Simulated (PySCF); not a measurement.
**BH2Cl− (SMILES [BH2-]Cl): levels of theory compared**

Aim: a comparison of 3 runs (UB2PLYP/STO-6G, NEVPT2(13,10)/STO-6G, NEVPT2(3,3)/STO-6G) of BH2Cl−. Input form: a Python script.

Program for the calculation: PySCF 2.14.0.

## 1. The system as given

The species is BH2Cl− (4 atoms), meant as a doublet with charge -1. As SMILES, `[BH2-]Cl`. The B1–H3 distance was set to 2.666 Å, away from the relaxed value. At this shape the atoms don't form one bonded unit as the SMILES string has it.

Bond lengths: B1–Cl2 1.923 Å, B1–H4 1.212 Å. Angles: Cl2–B1–H4 107.8°.

## 2. The energy at UB2PLYP/STO-6G (run 1)

File start.xyz:

```xyz
4
BClH2
B      0.996721     0.475547    -1.059540
Cl     2.459621     0.732227     0.162480
H     -0.963970    -0.752550     0.264630
H      0.716001     1.554367    -1.534380
```

File run.py:

```python
from pyscf import gto, dft, mp

mol = gto.M(
    atom='start.xyz',
    basis='sto-6g',
    spin=1,
    charge=-1,
    max_memory=1860,
    verbose=3,
)

mf = dft.UKS(mol)
mf.xc = '0.53*HF + 0.47*B88, 0.73*LYP'
mf.grids.level = 5
mf.conv_tol = 1e-10
mf.kernel()
if not mf.converged:
    mf = mf.newton().run(mf.mo_coeff, mf.mo_occ)

pt = mp.MP2(mf, frozen=6).run()
etot = mf.e_tot + 0.27 * pt.e_corr
print('PT2 part  %.8f' % (0.27 * pt.e_corr))
print('E = %.10f Eh' % etot)
```

Command:

```console
$ OMP_NUM_THREADS=1 python run.py
```

Log:

```text
WARN: HOMO -0.0720092352214899 >= LUMO -0.0720092352214908

converged SCF energy = -484.05962460543  <S^2> = 1.1729739  2S+1 = 2.3857694
E(UMP2) = -484.097433538891  E_corr = -0.0378089334615105
E(SCS-UMP2) = -484.101402429247  E_corr = -0.0417778238175828
PT2 part  -0.01020841
E = -484.0698330175 Eh
```

Run time: 4.5 s. Hardware: 1 thread of Arm Neoverse V2, shared host; peak memory 0.19 GiB.

## 3. The energy at NEVPT2(13,10)/STO-6G (run 2)

File job.py:

```python
import numpy
from pyscf import gto, scf, mp, mcscf, mrpt

mol = gto.M(
    atom='''
B      1.883530     0.898654    -2.002240
Cl     4.648010     1.383708     0.307043
H     -1.821639    -1.422113     0.500078
H      1.353046     2.937328    -2.899558
''',
    charge=-1,
    spin=1,
    verbose=3,
    unit='bohr',
    max_memory=1860,
    basis='sto-6g',
)

mf = mol.ROHF()
mf.conv_tol = 1e-10
mf.kernel()
if not mf.converged:
    mf = mf.newton().run(mf.mo_coeff, mf.mo_occ)

pt = mp.MP2(scf.addons.convert_to_uhf(mf)).run()
noons, natorbs = mcscf.addons.make_natural_orbitals(pt)
print('natural occupations', numpy.round(noons[:40], 4))
cas = mcscf.CASSCF(mf, 10, 13)
cas.fix_spin_(ss=0.75)
cas.natorb = True
cas.kernel(natorbs)
e_pt2 = mrpt.NEVPT(cas).kernel()
e_tot = cas.e_tot + e_pt2
print('E = %.10f Eh' % e_tot)
```

Command:

```console
$ OMP_NUM_THREADS=1 python job.py
```

Log:

```text
converged SCF energy = -483.427237209184
E(UMP2) = -483.458425972823  E_corr = -0.0311887636387721
E(SCS-UMP2) = -483.462877253807  E_corr = -0.0356400446226984
natural occupations [2.     2.     2.     2.     2.     2.     1.9998 1.9997 1.998  1.9929
 1.9906 1.9844 1.0006 0.0128 0.0113 0.0099]
CASSCF energy = -483.510872970403
CASCI E = -483.510872970403  E(CI) = -45.0246162514282  S^2 = 0.7500000
Sr    (-1)',   E = -0.00000000000000
Si    (+1)',   E = -0.00006418706565
Sijrs (0)  ,   E = 0.00000000000000
Sijr  (+1) ,   E = -0.00000000000000
Srsi  (-1) ,   E = -0.00000000000000
Srs   (-2) ,   E = 0.00000000000000
Sij   (+2) ,   E = -0.00011439297668
Sir   (0)' ,   E = -0.00000000000000
Nevpt2 Energy = -0.000178580042325
E = -483.5110515504 Eh
```

It took 20 s on 1 thread of Arm Neoverse V2, shared host; peak memory 0.16 GiB.

## 4. A single-point energy at NEVPT2(3,3)/STO-6G (run 3)

File run.py:

```python
import numpy
from pyscf import gto, scf, mp, mcscf, mrpt

mol = gto.Mole()
mol.atom = 'B 0.996721 0.475547 -1.059540; Cl 2.459621 0.732227 0.162480; H -0.963970 -0.752550 0.264630; H 0.716001 1.554367 -1.534380'
mol.charge = -1
mol.basis = 'sto-6g'
mol.max_memory = 1860
mol.verbose = 3
mol.spin = 1
mol.build()

myscf = mol.ROHF()
myscf.conv_tol = 1e-10
myscf.kernel()
if not myscf.converged:
    myscf = myscf.newton().run(myscf.mo_coeff, myscf.mo_occ)

pt = mp.MP2(scf.addons.convert_to_uhf(myscf)).run()
noons, natorbs = mcscf.addons.make_natural_orbitals(pt)
print('natural occupations', numpy.round(noons[:40], 4))
cas = mcscf.CASSCF(myscf, 3, 3)
cas.fix_spin_(ss=0.75)
cas.natorb = True
cas.kernel(natorbs)
e_pt2 = mrpt.NEVPT(cas).kernel()
energy = cas.e_tot + e_pt2
print('E(%s) = %.9f' % ('NEVPT2', energy))
```

Command:

```console
$ OMP_NUM_THREADS=1 python run.py
```

Log:

```text
converged SCF energy = -483.427237235969
E(UMP2) = -483.458426000326  E_corr = -0.0311887643563587
E(SCS-UMP2) = -483.462877282693  E_corr = -0.0356400467240119
natural occupations [2.     2.     2.     2.     2.     2.     1.9998 1.9997 1.998  1.9929
 1.9906 1.9844 1.0006 0.0128 0.0113 0.0099]
CASSCF energy = -483.476956445693
CASCI E = -483.476956445693  E(CI) = -1.13502271525135  S^2 = 0.7500000
Sr    (-1)',   E = -0.00009731094441
Si    (+1)',   E = -0.00024465881334
Sijrs (0)  ,   E = -0.01457942948966
Sijr  (+1) ,   E = -0.00290671030766
Srsi  (-1) ,   E = -0.00098093597338
Srs   (-2) ,   E = -0.00017183763161
Sij   (+2) ,   E = -0.00025622830770
Sir   (0)' ,   E = -0.00375942121673
Nevpt2 Energy = -0.022996532684488
E(NEVPT2) = -483.499952978
```

Wall time 0.82 s (1 thread of Arm Neoverse V2, shared host); peak memory 0.12 GiB.

## 5. The series

```csv
run,level,integration grid,energy (Eh),wall time
1,UB2PLYP/STO-6G,5,-484.069833,4.5 s
2,"NEVPT2(13,10)/STO-6G",–,-483.511052,20 s
3,"NEVPT2(3,3)/STO-6G",–,-483.499953,0.82 s
```

## 6. What came out

| quantity | value |
| --- | --- |
| run 3: total energy | -483.49995 Eh |

What this shows: In runs 1, 2, 3 the HOMO lies above zero, so the outermost electron may be held by the basis alone. In runs 1, 2, 3 the basis is minimal, so dipoles, gaps and forces are rough. Spin contamination of the reference: run 1 ⟨S²⟩ = 1.17. All runs together took 26 s, the longest 20 s.
